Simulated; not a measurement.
Born–Oppenheimer molecular dynamics of C2H4F2S (9 atoms, charge 0, multiplicity 1). It starts from a relaxed structure.

The calculation used RKS B3LYP/6-31G.

```
ensemble                      : NVE (velocity Verlet)
time step                     : 0.5 fs
steps asked                   : 150
starting velocities drawn for : 1000 K
masses                        : H 2.014 u
seed                          : 572789
```

Frames 1 fs apart, positions in Å, forces in eV/Å.

Velocities at 10.0 fs (Å/ps):

```
C 2.37 4.22 -0.24
C -1.24 -8.35 1.01
F -0.74 1.82 6.42
F -2.77 7.32 -4.08
S 2.92 -3.13 -1.44
H 6.31 -13.38 6.33
H -12.03 -0.79 3.33
H -5.02 5.55 5.69
H -9.43 -3.04 -18.95
```

```xyz
9
Properties=species:S:1:pos:R:3:forces:R:3 time_fs=10.0 energy_less_start_eV=0.592 T=348
C -0.497 -0.882 -0.273 -1.17 3.07 1.10
C 0.620 0.248 -0.151 -1.64 -2.68 0.29
F 1.493 -0.193 0.892 0.47 0.24 -0.89
F 1.188 0.423 -1.399 1.31 -0.22 -0.35
S 0.034 1.937 0.268 -0.47 0.81 0.34
H -0.990 -0.791 0.766 0.63 -1.23 -1.48
H -0.260 -1.876 -0.685 0.55 0.41 0.75
H -1.250 -0.421 -0.953 0.29 -0.44 0.18
H -0.524 1.595 1.479 0.03 0.05 0.07
9
Properties=species:S:1:pos:R:3:forces:R:3 time_fs=11.0 energy_less_start_eV=0.553 T=390
C -0.495 -0.877 -0.273 -1.26 2.74 1.12
C 0.618 0.238 -0.150 -1.47 -2.29 0.19
F 1.492 -0.191 0.898 0.44 0.17 -0.97
F 1.186 0.430 -1.404 1.25 -0.35 -0.18
S 0.037 1.934 0.267 -0.39 0.82 0.14
H -0.982 -0.807 0.769 0.60 -1.10 -1.47
H -0.271 -1.876 -0.680 0.59 0.44 0.68
H -1.254 -0.417 -0.946 0.32 -0.43 0.20
H -0.534 1.592 1.460 -0.07 0.01 0.29
9
Properties=species:S:1:pos:R:3:forces:R:3 time_fs=12.0 energy_less_start_eV=0.492 T=458
C -0.494 -0.870 -0.272 -1.22 2.25 1.02
C 0.615 0.227 -0.148 -1.24 -1.79 0.09
F 1.492 -0.189 0.904 0.40 0.09 -1.05
F 1.184 0.437 -1.408 1.16 -0.50 0.02
S 0.040 1.931 0.265 -0.32 0.80 -0.03
H -0.972 -0.829 0.765 0.49 -0.92 -1.26
H -0.279 -1.874 -0.672 0.63 0.47 0.58
H -1.257 -0.414 -0.939 0.28 -0.37 0.16
H -0.544 1.589 1.443 -0.17 -0.03 0.48
9
Properties=species:S:1:pos:R:3:forces:R:3 time_fs=13.0 energy_less_start_eV=0.426 T=530
C -0.494 -0.860 -0.270 -1.05 1.63 0.78
C 0.611 0.214 -0.147 -0.96 -1.18 -0.01
F 1.492 -0.187 0.909 0.34 0.00 -1.13
F 1.183 0.444 -1.412 1.05 -0.66 0.22
S 0.043 1.929 0.264 -0.25 0.75 -0.16
H -0.959 -0.855 0.754 0.29 -0.71 -0.87
H -0.283 -1.869 -0.661 0.66 0.49 0.46
H -1.258 -0.414 -0.931 0.18 -0.28 0.07
H -0.554 1.586 1.428 -0.25 -0.05 0.63
9
Properties=species:S:1:pos:R:3:forces:R:3 time_fs=14.0 energy_less_start_eV=0.377 T=584
C -0.495 -0.849 -0.268 -0.78 0.94 0.42
C 0.606 0.201 -0.146 -0.63 -0.48 -0.07
F 1.492 -0.185 0.914 0.27 -0.10 -1.21
F 1.182 0.450 -1.416 0.92 -0.82 0.43
S 0.045 1.926 0.263 -0.22 0.69 -0.21
H -0.944 -0.884 0.740 0.03 -0.50 -0.31
H -0.285 -1.862 -0.647 0.68 0.48 0.31
H -1.259 -0.414 -0.923 0.03 -0.15 -0.05
H -0.566 1.583 1.416 -0.30 -0.05 0.69
9
Properties=species:S:1:pos:R:3:forces:R:3 time_fs=15.0 energy_less_start_eV=0.364 T=599
C -0.497 -0.838 -0.265 -0.49 0.23 -0.01
C 0.601 0.187 -0.144 -0.25 0.28 -0.11
F 1.492 -0.183 0.918 0.19 -0.21 -1.29
F 1.182 0.456 -1.420 0.79 -1.00 0.63
S 0.048 1.924 0.261 -0.24 0.60 -0.18
H -0.930 -0.916 0.724 -0.27 -0.30 0.35
H -0.283 -1.853 -0.633 0.70 0.44 0.12
H -1.259 -0.416 -0.915 -0.15 -0.02 -0.18
H -0.579 1.579 1.407 -0.30 -0.03 0.67
9
Properties=species:S:1:pos:R:3:forces:R:3 time_fs=16.0 energy_less_start_eV=0.389 T=571
C -0.499 -0.826 -0.262 -0.24 -0.43 -0.40
C 0.595 0.173 -0.143 0.16 1.08 -0.11
F 1.492 -0.181 0.921 0.12 -0.32 -1.36
F 1.182 0.462 -1.424 0.66 -1.16 0.80
S 0.050 1.922 0.260 -0.29 0.50 -0.08
H -0.916 -0.949 0.710 -0.55 -0.13 0.97
H -0.279 -1.842 -0.617 0.71 0.35 -0.09
H -1.261 -0.417 -0.908 -0.32 0.10 -0.30
H -0.594 1.576 1.402 -0.25 0.01 0.57
9
Properties=species:S:1:pos:R:3:forces:R:3 time_fs=17.0 energy_less_start_eV=0.443 T=512
C -0.501 -0.815 -0.259 -0.15 -1.04 -0.62
C 0.590 0.160 -0.142 0.58 1.87 -0.07
F 1.492 -0.179 0.924 0.04 -0.43 -1.43
F 1.183 0.467 -1.427 0.54 -1.31 0.96
S 0.052 1.921 0.258 -0.38 0.39 0.09
H -0.906 -0.983 0.701 -0.73 0.03 1.37
H -0.270 -1.829 -0.602 0.71 0.23 -0.31
H -1.263 -0.418 -0.903 -0.45 0.19 -0.39
H -0.610 1.572 1.399 -0.16 0.07 0.41
9
Properties=species:S:1:pos:R:3:forces:R:3 time_fs=18.0 energy_less_start_eV=0.507 T=441
C -0.503 -0.804 -0.257 -0.25 -1.60 -0.58
C 0.585 0.149 -0.141 0.97 2.62 0.00
F 1.493 -0.178 0.926 -0.02 -0.53 -1.49
F 1.184 0.471 -1.430 0.44 -1.45 1.08
S 0.055 1.919 0.257 -0.50 0.30 0.28
H -0.899 -1.016 0.698 -0.77 0.21 1.44
H -0.259 -1.815 -0.589 0.69 0.08 -0.53
H -1.268 -0.418 -0.899 -0.50 0.23 -0.41
H -0.626 1.569 1.398 -0.05 0.14 0.22
9
Properties=species:S:1:pos:R:3:forces:R:3 time_fs=19.0 energy_less_start_eV=0.570 T=371
C -0.506 -0.795 -0.256 -0.54 -2.11 -0.29
C 0.581 0.140 -0.140 1.30 3.27 0.08
F 1.493 -0.177 0.927 -0.07 -0.62 -1.53
F 1.185 0.475 -1.432 0.35 -1.56 1.18
S 0.057 1.917 0.255 -0.62 0.23 0.47
H -0.895 -1.049 0.701 -0.67 0.44 1.18
H -0.243 -1.800 -0.578 0.65 -0.07 -0.73
H -1.275 -0.417 -0.897 -0.47 0.22 -0.36
H -0.643 1.566 1.398 0.07 0.20 0.02
9
Properties=species:S:1:pos:R:3:forces:R:3 time_fs=20.0 energy_less_start_eV=0.627 T=309
C -0.509 -0.788 -0.254 -0.89 -2.55 0.09
C 0.578 0.133 -0.139 1.53 3.79 0.16
F 1.493 -0.176 0.927 -0.11 -0.69 -1.56
F 1.186 0.478 -1.433 0.28 -1.64 1.25
S 0.059 1.916 0.254 -0.73 0.18 0.65
H -0.895 -1.079 0.711 -0.49 0.70 0.71
H -0.225 -1.786 -0.571 0.58 -0.19 -0.88
H -1.285 -0.415 -0.897 -0.35 0.15 -0.25
H -0.660 1.565 1.399 0.18 0.25 -0.17
9
Properties=species:S:1:pos:R:3:forces:R:3 time_fs=21.0 energy_less_start_eV=0.672 T=259
C -0.512 -0.782 -0.253 -1.18 -2.88 0.45
C 0.576 0.129 -0.138 1.61 4.12 0.23
F 1.493 -0.175 0.927 -0.12 -0.74 -1.57
F 1.187 0.479 -1.434 0.22 -1.70 1.30
S 0.060 1.914 0.253 -0.83 0.18 0.80
H -0.897 -1.106 0.723 -0.29 0.95 0.17
H -0.204 -1.773 -0.567 0.48 -0.27 -0.96
H -1.296 -0.412 -0.898 -0.18 0.05 -0.10
H -0.675 1.564 1.398 0.29 0.29 -0.32
```

Of the whole run (75 fs, mean temperature of the second half 470 K): The conserved energy stayed within 0.19 meV per atom of its start (net change 0.14 meV per atom), so the integration is sound. The temperature averaged 0.47 of the 1000 K drawn at the start: a run that starts near a minimum puts about half its kinetic energy into the potential. A run of 0.075 ps of so small a system gives no equilibrium averages. Limits of this set-up: no polarisation functions.

Time of the run: 2.8 min on 1 CPU thread of a shared host.
